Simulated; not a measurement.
**Rock-salt ScN: smallest direct gap on the k points sampled by level of theory**

No measured value is used here.

```json
[
 {"level (code)": "RPBE", "value (eV)": "0.95"},
 {"level (code)": "r²SCAN", "value (eV)": "1.30"},
 {"level (code)": "HSE06", "value (eV)": "(withheld)"},
 {"level (code)": "r²SCAN0", "value (eV)": "2.98"},
 {"level (code)": "Hartree–Fock", "value (eV)": "9.50"}
]
```

Task: Fill in the missing entries.

Result: 
- HSE06, value (eV): 2.01

Computed values are for a static lattice.  Values are at the measured cell. Cutoffs and k meshes differ between the levels. The program's density-functional and Hartree–Fock values are scalar-relativistic unless marked +SOC, with PAW data made under PBE.
